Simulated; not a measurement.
`F/C=C/C(F)F`, relaxed with RKS PBE0-D4/def2-TZVP in the Gaussian-basis code of the program from a PBE-D4/def2-SVP geometry. The force threshold is 0.005 eV/Å; the program also tests the step.

The species carries charge 0 and has multiplicity 1.

Start:

```xyz
9

F    -2.549    0.271   -0.341
C    -1.233    0.496   -0.290
C    -0.358   -0.451    0.077
C     1.116   -0.196    0.134
F     1.588   -0.442    1.399
F     1.405    1.107   -0.181
H    -0.954    1.521   -0.582
H    -0.708   -1.458    0.351
H     1.693   -0.848   -0.566
```

```csv
step,energy (eV),largest force (eV/Å),largest move (Å)
1,-11302.9993,0.716,0.000
2,-11303.0428,0.189,0.020
3,-11303.0464,0.037,0.011
4,-11303.0464,0.062,0.007
5,-11303.0465,0.047,0.006
6,-11303.0466,0.005,0.003
7,-11303.0466,0.004,0.001
```

End:

```xyz
9

F    -2.524    0.260   -0.336
C    -1.216    0.492   -0.290
C    -0.360   -0.441    0.077
C     1.105   -0.196    0.128
F     1.575   -0.445    1.381
F     1.404    1.094   -0.168
H    -0.954    1.501   -0.583
H    -0.701   -1.432    0.352
H     1.672   -0.833   -0.560
```

It took 17 s on 4 threads of an Arm Neoverse V2 on a shared host, with 0.45 GiB of host memory at the peak.
